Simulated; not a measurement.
**Molecular dynamics of BFH₃N**

input.yaml

```yaml
crystal:
  periodic: [false, false, false]
  atoms:
    - { symbol: B, position_ang: [-0.070534, -0.016124, -0.032561] }
    - { symbol: H, position_ang: [0.001987, -0.45091, 1.092437] }
    - { symbol: F, position_ang: [1.034241, 0.466074, -0.619111] }
    - { symbol: "N", position_ang: [-1.274472, -0.003263, -0.736634] }
    - { symbol: H, position_ang: [-2.139943, -0.353047, -0.348066] }
    - { symbol: H, position_ang: [-1.353079, 0.357269, -1.681065] }
basis:
  gaussian: { orbitals: def2-SVP }
hamiltonian:
  xc: r2scan
md:
  timestep: 0.5
  n_steps: 150
  ensemble: nve
  temperature: 3000.0
  initial_velocities: maxwell_boltzmann
  seed: 363545
  masses: [{ species: H, mass: 2.014 }]
```

Launched with:

```bash
$ dft run input.yaml --threads 1 --pin off --max-ram 2048MiB --backend cpu --events-out ev --progress --plain --runs-dir out
```

It starts from a relaxed structure.

Output, in part (one step line in 2, the closing report, with atoms numbered from 0):

```
md step     0: t =     0.00 fs  T =  3000.0 K  F+E_penalty+E_count = -4928.46486285 eV  E_kin = 1.551120 eV  conserved = -4926.91374286 eV  (25 SCF iters)
md step     2: t =     1.00 fs  T =  2869.0 K  F+E_penalty+E_count = -4928.39677568 eV  E_kin = 1.483398 eV  conserved = -4926.91337764 eV  (28 SCF iters)
md step     4: t =     2.00 fs  T =  2549.2 K  F+E_penalty+E_count = -4928.22966154 eV  E_kin = 1.318032 eV  conserved = -4926.91163003 eV  (27 SCF iters)
md step     6: t =     3.00 fs  T =  2234.0 K  F+E_penalty+E_count = -4928.06585800 eV  E_kin = 1.155069 eV  conserved = -4926.91078898 eV  (28 SCF iters)
md step     8: t =     4.00 fs  T =  2017.2 K  F+E_penalty+E_count = -4927.95478668 eV  E_kin = 1.042950 eV  conserved = -4926.91183630 eV  (28 SCF iters)
md step    10: t =     5.00 fs  T =  1799.3 K  F+E_penalty+E_count = -4927.84284439 eV  E_kin = 0.930288 eV  conserved = -4926.91255608 eV  (28 SCF iters)
md step    12: t =     6.00 fs  T =  1495.3 K  F+E_penalty+E_count = -4927.68512839 eV  E_kin = 0.773121 eV  conserved = -4926.91200709 eV  (28 SCF iters)
md step    14: t =     7.00 fs  T =  1150.4 K  F+E_penalty+E_count = -4927.50589483 eV  E_kin = 0.594804 eV  conserved = -4926.91109055 eV  (29 SCF iters)
md step    16: t =     8.00 fs  T =   862.3 K  F+E_penalty+E_count = -4927.35633450 eV  E_kin = 0.445827 eV  conserved = -4926.91050760 eV  (29 SCF iters)
md step    18: t =     9.00 fs  T =   699.2 K  F+E_penalty+E_count = -4927.27187706 eV  E_kin = 0.361534 eV  conserved = -4926.91034341 eV  (30 SCF iters)
md step    20: t =    10.00 fs  T =   681.5 K  F+E_penalty+E_count = -4927.26288610 eV  E_kin = 0.352384 eV  conserved = -4926.91050162 eV  (30 SCF iters)
md step    22: t =    11.00 fs  T =   787.7 K  F+E_penalty+E_count = -4927.31829678 eV  E_kin = 0.407284 eV  conserved = -4926.91101246 eV  (29 SCF iters)
md step    24: t =    12.00 fs  T =   953.5 K  F+E_penalty+E_count = -4927.40490056 eV  E_kin = 0.492989 eV  conserved = -4926.91191184 eV  (29 SCF iters)
md step    26: t =    13.00 fs  T =  1077.9 K  F+E_penalty+E_count = -4927.47000600 eV  E_kin = 0.557307 eV  conserved = -4926.91269898 eV  (29 SCF iters)
md step    28: t =    14.00 fs  T =  1088.6 K  F+E_penalty+E_count = -4927.47513038 eV  E_kin = 0.562833 eV  conserved = -4926.91229711 eV  (28 SCF iters)
md step    30: t =    15.00 fs  T =  1047.8 K  F+E_penalty+E_count = -4927.45258734 eV  E_kin = 0.541773 eV  conserved = -4926.91081467 eV  (29 SCF iters)
md step    32: t =    16.00 fs  T =  1116.6 K  F+E_penalty+E_count = -4927.48783155 eV  E_kin = 0.577315 eV  conserved = -4926.91051639 eV  (29 SCF iters)
md step    34: t =    17.00 fs  T =  1327.6 K  F+E_penalty+E_count = -4927.59830030 eV  E_kin = 0.686399 eV  conserved = -4926.91190100 eV  (29 SCF iters)
md step    36: t =    18.00 fs  T =  1535.8 K  F+E_penalty+E_count = -4927.70691541 eV  E_kin = 0.794088 eV  conserved = -4926.91282728 eV  (27 SCF iters)
md step    38: t =    19.00 fs  T =  1625.5 K  F+E_penalty+E_count = -4927.75304289 eV  E_kin = 0.840470 eV  conserved = -4926.91257266 eV  (29 SCF iters)
md step    40: t =    20.00 fs  T =  1606.8 K  F+E_penalty+E_count = -4927.74266445 eV  E_kin = 0.830768 eV  conserved = -4926.91189648 eV  (29 SCF iters)
md step    42: t =    21.00 fs  T =  1549.3 K  F+E_penalty+E_count = -4927.71241865 eV  E_kin = 0.801055 eV  conserved = -4926.91136336 eV  (29 SCF iters)
md step    44: t =    22.00 fs  T =  1514.8 K  F+E_penalty+E_count = -4927.69430673 eV  E_kin = 0.783199 eV  conserved = -4926.91110748 eV  (29 SCF iters)
md step    46: t =    23.00 fs  T =  1533.2 K  F+E_penalty+E_count = -4927.70391395 eV  E_kin = 0.792748 eV  conserved = -4926.91116624 eV  (29 SCF iters)
md step    48: t =    24.00 fs  T =  1595.7 K  F+E_penalty+E_count = -4927.73664998 eV  E_kin = 0.825042 eV  conserved = -4926.91160809 eV  (30 SCF iters)
md step    50: t =    25.00 fs  T =  1649.3 K  F+E_penalty+E_count = -4927.76504566 eV  E_kin = 0.852742 eV  conserved = -4926.91230339 eV  (30 SCF iters)
md step    52: t =    26.00 fs  T =  1619.8 K  F+E_penalty+E_count = -4927.75005986 eV  E_kin = 0.837512 eV  conserved = -4926.91254787 eV  (30 SCF iters)
md step    54: t =    27.00 fs  T =  1492.9 K  F+E_penalty+E_count = -4927.68338495 eV  E_kin = 0.771869 eV  conserved = -4926.91151598 eV  (29 SCF iters)
md step    56: t =    28.00 fs  T =  1384.9 K  F+E_penalty+E_count = -4927.62626183 eV  E_kin = 0.716068 eV  conserved = -4926.91019415 eV  (29 SCF iters)
md step    58: t =    29.00 fs  T =  1427.7 K  F+E_penalty+E_count = -4927.64895209 eV  E_kin = 0.738194 eV  conserved = -4926.91075853 eV  (29 SCF iters)
md step    60: t =    30.00 fs  T =  1565.2 K  F+E_penalty+E_count = -4927.72162885 eV  E_kin = 0.809263 eV  conserved = -4926.91236581 eV  (30 SCF iters)
md step    62: t =    31.00 fs  T =  1629.9 K  F+E_penalty+E_count = -4927.75556854 eV  E_kin = 0.842703 eV  conserved = -4926.91286557 eV  (30 SCF iters)
md step    64: t =    32.00 fs  T =  1556.5 K  F+E_penalty+E_count = -4927.71701073 eV  E_kin = 0.804749 eV  conserved = -4926.91226137 eV  (30 SCF iters)
md step    66: t =    33.00 fs  T =  1404.4 K  F+E_penalty+E_count = -4927.63757203 eV  E_kin = 0.726115 eV  conserved = -4926.91145713 eV  (30 SCF iters)
md step    68: t =    34.00 fs  T =  1266.6 K  F+E_penalty+E_count = -4927.56581785 eV  E_kin = 0.654898 eV  conserved = -4926.91091957 eV  (29 SCF iters)
md step    70: t =    35.00 fs  T =  1209.5 K  F+E_penalty+E_count = -4927.53612302 eV  E_kin = 0.625356 eV  conserved = -4926.91076696 eV  (27 SCF iters)
md step    72: t =    36.00 fs  T =  1252.1 K  F+E_penalty+E_count = -4927.55842987 eV  E_kin = 0.647376 eV  conserved = -4926.91105388 eV  (28 SCF iters)
md step    74: t =    37.00 fs  T =  1359.7 K  F+E_penalty+E_count = -4927.61479563 eV  E_kin = 0.703039 eV  conserved = -4926.91175701 eV  (29 SCF iters)
md step    76: t =    38.00 fs  T =  1453.4 K  F+E_penalty+E_count = -4927.66392213 eV  E_kin = 0.751477 eV  conserved = -4926.91244499 eV  (29 SCF iters)
md step    78: t =    39.00 fs  T =  1468.9 K  F+E_penalty+E_count = -4927.67151177 eV  E_kin = 0.759469 eV  conserved = -4926.91204256 eV  (29 SCF iters)
md step    80: t =    40.00 fs  T =  1467.3 K  F+E_penalty+E_count = -4927.66895334 eV  E_kin = 0.758630 eV  conserved = -4926.91032360 eV  (28 SCF iters)
md step    82: t =    41.00 fs  T =  1624.3 K  F+E_penalty+E_count = -4927.74985792 eV  E_kin = 0.839846 eV  conserved = -4926.91001152 eV  (27 SCF iters)
md step    84: t =    42.00 fs  T =  1959.7 K  F+E_penalty+E_count = -4927.92554694 eV  E_kin = 1.013235 eV  conserved = -4926.91231146 eV  (28 SCF iters)
md step    86: t =    43.00 fs  T =  2239.3 K  F+E_penalty+E_count = -4928.07174099 eV  E_kin = 1.157799 eV  conserved = -4926.91394245 eV  (28 SCF iters)
md step    88: t =    44.00 fs  T =  2280.6 K  F+E_penalty+E_count = -4928.09266009 eV  E_kin = 1.179173 eV  conserved = -4926.91348745 eV  (28 SCF iters)
md step    90: t =    45.00 fs  T =  2117.2 K  F+E_penalty+E_count = -4928.00693691 eV  E_kin = 1.094688 eV  conserved = -4926.91224883 eV  (28 SCF iters)
md step    92: t =    46.00 fs  T =  1884.6 K  F+E_penalty+E_count = -4927.88568180 eV  E_kin = 0.974419 eV  conserved = -4926.91126327 eV  (28 SCF iters)
md step    94: t =    47.00 fs  T =  1700.8 K  F+E_penalty+E_count = -4927.79012934 eV  E_kin = 0.879376 eV  conserved = -4926.91075298 eV  (27 SCF iters)
md step    96: t =    48.00 fs  T =  1630.1 K  F+E_penalty+E_count = -4927.75347784 eV  E_kin = 0.842811 eV  conserved = -4926.91066683 eV  (29 SCF iters)
md step    98: t =    49.00 fs  T =  1683.5 K  F+E_penalty+E_count = -4927.78142966 eV  E_kin = 0.870427 eV  conserved = -4926.91100312 eV  (29 SCF iters)
md step   100: t =    50.00 fs  T =  1818.3 K  F+E_penalty+E_count = -4927.85198068 eV  E_kin = 0.940141 eV  conserved = -4926.91183933 eV  (29 SCF iters)
md step   102: t =    51.00 fs  T =  1933.4 K  F+E_penalty+E_count = -4927.91273855 eV  E_kin = 0.999656 eV  conserved = -4926.91308297 eV  (29 SCF iters)
md step   104: t =    52.00 fs  T =  1891.3 K  F+E_penalty+E_count = -4927.89175285 eV  E_kin = 0.977869 eV  conserved = -4926.91388402 eV  (28 SCF iters)
md step   106: t =    53.00 fs  T =  1624.6 K  F+E_penalty+E_count = -4927.75262831 eV  E_kin = 0.839972 eV  conserved = -4926.91265661 eV  (28 SCF iters)
md step   108: t =    54.00 fs  T =  1285.8 K  F+E_penalty+E_count = -4927.57489577 eV  E_kin = 0.664797 eV  conserved = -4926.91009871 eV  (29 SCF iters)
md step   110: t =    55.00 fs  T =  1135.7 K  F+E_penalty+E_count = -4927.49744875 eV  E_kin = 0.587218 eV  conserved = -4926.91023114 eV  (29 SCF iters)
md step   112: t =    56.00 fs  T =  1166.3 K  F+E_penalty+E_count = -4927.51554085 eV  E_kin = 0.603028 eV  conserved = -4926.91251280 eV  (27 SCF iters)
md step   114: t =    57.00 fs  T =  1143.5 K  F+E_penalty+E_count = -4927.50443504 eV  E_kin = 0.591211 eV  conserved = -4926.91322401 eV  (29 SCF iters)
md step   116: t =    58.00 fs  T =   964.3 K  F+E_penalty+E_count = -4927.41100178 eV  E_kin = 0.498600 eV  conserved = -4926.91240153 eV  (29 SCF iters)
md step   118: t =    59.00 fs  T =   700.8 K  F+E_penalty+E_count = -4927.27369521 eV  E_kin = 0.362316 eV  conserved = -4926.91137911 eV  (30 SCF iters)
md step   120: t =    60.00 fs  T =   467.9 K  F+E_penalty+E_count = -4927.15253347 eV  E_kin = 0.241943 eV  conserved = -4926.91059035 eV  (30 SCF iters)
md step   122: t =    61.00 fs  T =   360.7 K  F+E_penalty+E_count = -4927.09662462 eV  E_kin = 0.186506 eV  conserved = -4926.91011881 eV  (30 SCF iters)
md step   124: t =    62.00 fs  T =   435.0 K  F+E_penalty+E_count = -4927.13505020 eV  E_kin = 0.224934 eV  conserved = -4926.91011613 eV  (30 SCF iters)
md step   126: t =    63.00 fs  T =   688.9 K  F+E_penalty+E_count = -4927.26695786 eV  E_kin = 0.356211 eV  conserved = -4926.91074638 eV  (28 SCF iters)
md step   128: t =    64.00 fs  T =  1045.4 K  F+E_penalty+E_count = -4927.45253402 eV  E_kin = 0.540535 eV  conserved = -4926.91199896 eV  (29 SCF iters)
md step   130: t =    65.00 fs  T =  1361.7 K  F+E_penalty+E_count = -4927.61734057 eV  E_kin = 0.704041 eV  conserved = -4926.91329907 eV  (29 SCF iters)
md step   132: t =    66.00 fs  T =  1507.2 K  F+E_penalty+E_count = -4927.69248347 eV  E_kin = 0.779283 eV  conserved = -4926.91320026 eV  (30 SCF iters)
md step   134: t =    67.00 fs  T =  1518.0 K  F+E_penalty+E_count = -4927.69595187 eV  E_kin = 0.784865 eV  conserved = -4926.91108721 eV  (29 SCF iters)
md step   136: t =    68.00 fs  T =  1620.0 K  F+E_penalty+E_count = -4927.74768866 eV  E_kin = 0.837627 eV  conserved = -4926.91006139 eV  (28 SCF iters)
md step   138: t =    69.00 fs  T =  1911.2 K  F+E_penalty+E_count = -4927.90022831 eV  E_kin = 0.988149 eV  conserved = -4926.91207953 eV  (29 SCF iters)
md step   140: t =    70.00 fs  T =  2184.2 K  F+E_penalty+E_count = -4928.04314992 eV  E_kin = 1.129319 eV  conserved = -4926.91383067 eV  (29 SCF iters)
md step   142: t =    71.00 fs  T =  2233.1 K  F+E_penalty+E_count = -4928.06820017 eV  E_kin = 1.154603 eV  conserved = -4926.91359705 eV  (29 SCF iters)
md step   144: t =    72.00 fs  T =  2058.4 K  F+E_penalty+E_count = -4927.97675777 eV  E_kin = 1.064284 eV  conserved = -4926.91247425 eV  (29 SCF iters)
md step   146: t =    73.00 fs  T =  1780.2 K  F+E_penalty+E_count = -4927.83184956 eV  E_kin = 0.920441 eV  conserved = -4926.91140818 eV  (29 SCF iters)
md step   148: t =    74.00 fs  T =  1526.3 K  F+E_penalty+E_count = -4927.69985108 eV  E_kin = 0.789158 eV  conserved = -4926.91069330 eV  (29 SCF iters)
md step   150: t =    75.00 fs  T =  1386.1 K  F+E_penalty+E_count = -4927.62706493 eV  E_kin = 0.716651 eV  conserved = -4926.91041426 eV  (27 SCF iters)
Total energy: -4927.62707263 eV, -181.0869548535 hartree
Atom 0 at    -0.072328     0.017471    -0.003617 Å, force    -0.220987    -0.281120    -1.430961 eV/Å
Atom 1 at     0.192104    -0.485603     1.115176 Å, force    -0.893269     0.526262    -0.708182 eV/Å
Atom 2 at     1.096643     0.485566    -0.605332 Å, force    -2.106237    -0.393257     0.426572 eV/Å
Atom 3 at    -1.384335     0.035854    -0.754739 Å, force     0.820342    -2.193990     0.814586 eV/Å
Atom 4 at    -2.219379    -0.640657    -0.384227 Å, force     2.863889     2.286426    -1.326720 eV/Å
Atom 5 at    -1.278694     0.043329    -1.827059 Å, force    -0.463737     0.055679     2.224704 eV/Å
Dipole moment:    -0.427894    -0.243765    -0.138781 e Å
```

All steps were run. The conserved energy stayed within 0.68 meV per atom of its start (net change 0.55 meV per atom), so the integration is sound. Over the second half the temperature averaged 0.50 of the 3000 K drawn at the start: a run that starts near a minimum puts about half its kinetic energy into the potential. A run of 0.075 ps of so small a system gives no equilibrium averages.

The same pairs are bonded in the first frame and the last. Pairs count as bonded within 1.25 times the sum of covalent radii (0.12 Å more for H–H).

Last frame:

```xyz
6
Properties=species:S:1:pos:R:3
B -0.072 0.018 -0.004
H 0.192 -0.486 1.115
F 1.097 0.486 -0.605
N -1.384 0.036 -0.755
H -2.219 -0.641 -0.384
H -1.279 0.043 -1.827
```

Time of the run: 3.6 min on 1 thread of Arm Neoverse V2, on a shared host, peak memory 0.1 GiB.
